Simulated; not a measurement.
The input, for the program:

```yaml
crystal:
  periodic: [false, false, false]
  atoms:
    - {symbol: Ge, position_ang: [0.000000, -0.026870, 0.688911]}
    - {symbol: Na, position_ang: [0.000000, 0.015653, -2.202807]}
    - {symbol: H, position_ang: [0.000000, 1.579397, 0.594781]}
basis:
  gaussian: {orbitals: cc-pVDZ}
correlation: {method: fic_mrcisd_q, electrons: outside_noble_gas, active_space: {window: {electrons: 2, orbitals: 2}, states: [{multiplicity: 1, irrep: 12, weights: [1]}]}}
scf: {lower_state_search: off}
```

```sh
$ dft run in.yaml --threads 1 --pin off --events-out ev --progress --plain --max-ram 2393MiB
```

(1) One thing in this input was set wrong on purpose, beside settings that are merely unusual. What is the gravest fault, and what does the program do?

## Answers

(1) Irrep not in the group. How the run ends: stopped by an error.
```
these checks for a lower state are left out or cut short: stability, starts, cluster_reference, orbital_swaps, neighbouring_geometries, increment
the irreps are read with x along [0.000, 1.000, 0.000], y along [0.000, 0.000, 1.000] and z along [1.000, 0.000, 0.000] of the geometry given
967 factors; integrals over basis functions are off by at most 2.1e-7 eV
mean field evaluation 1: about -60891.2199 eV, gradient 5.0e0 eV
mean field evaluation 2: about -60891.2341 eV, gradient 5.0e0 eV
mean field evaluation 4: about -60891.4079 eV, gradient 3.4e-1 eV
mean field evaluation 8: about -60891.4097 eV, gradient 5.7e-4 eV
mean field -60891.40969824 eV, -2237.7180327303 hartree, gradient 3.1e-6 eV, S^2 0.000000; 0 other end points of the search recorded, 0 dependent functions left out
reference -60891.40969824 eV, -2237.7180327303 hartree; 22, 22 occupied and 28, 28 virtual orbitals, 967 factors
Error: the irrep 12 is not accepted for these orbitals, which take A', A'', or 1 to 2
```

Time and hardware: the run behind this (3 atoms in its input) lasted 1 s of wall time on one thread of Arm Neoverse V1. The host was shared with other jobs. The program was a development build.
